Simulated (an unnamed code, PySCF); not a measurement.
Species: lithium fluoride, LiF, charge 0, multiplicity 1. SMILES: [Li][F]
Geometry from a B3LYP-D3(BJ)/def2-TZVP (unnamed code) optimisation:
```xyz
2

Li     0.0000     0.0000    -1.1712
F      0.0000     0.0000     0.3904
```
Charge 0, spin multiplicity 1.

Wanted: atomisation energy, in kcal/mol. Set-up: atomisation electronic, to ground-state atoms; non-relativistic; six Cartesian d functions in 6-31G* and its kin unless marked 5d; UHF or UKS for open shells; spin-orbit terms left out; frozen cores in correlated levels. CBS(X,Y): correlation extrapolated as X^-3; Hartree-Fock from the larger set. First-principles rows: single points at B3LYP-D3(BJ) geometries (unnamed code).

```tsv
species	coefficient	E at M06-2X/6-31G* (5d) (PySCF), Eh	E at B3LYP/def2-TZVPD (unnamed code), Eh
[Li][F]	-1	-107.37014	-107.48018
F atom	+1	-99.68153	-99.77110
Li atom	+1	-7.47951	-7.49280
```

Coupled cluster (unnamed code) is a level with limits of its own, used here on species with T1 under 0.025 (0.045 for open shells) and stable references: CCSD(T)/CBS(def2-TZVPPD,def2-QZVPPD). Value to compare with, CCSD(T)/CBS(def2-TZVPPD,def2-QZVPPD) (unnamed code): 137.4 kcal/mol. 1 Eh = 627.5095 kcal/mol.

Problem. Work the quantity out at each level, and compare with CCSD(T)/CBS(def2-TZVPPD,def2-QZVPPD) (unnamed code).

Solution. 
- M06-2X/6-31G* (5d): the sum of coefficient times E is 0.20910 Eh, or 131.21 kcal/mol. Result: 131.2 kcal/mol. Its difference against CCSD(T)/CBS(def2-TZVPPD,def2-QZVPPD) (unnamed code) is -6.2 kcal/mol.
- B3LYP/def2-TZVPD: the sum of coefficient times E is 0.21628 Eh, or 135.72 kcal/mol. Result: 135.7 kcal/mol. Its difference against CCSD(T)/CBS(def2-TZVPPD,def2-QZVPPD) (unnamed code) is -1.7 kcal/mol.
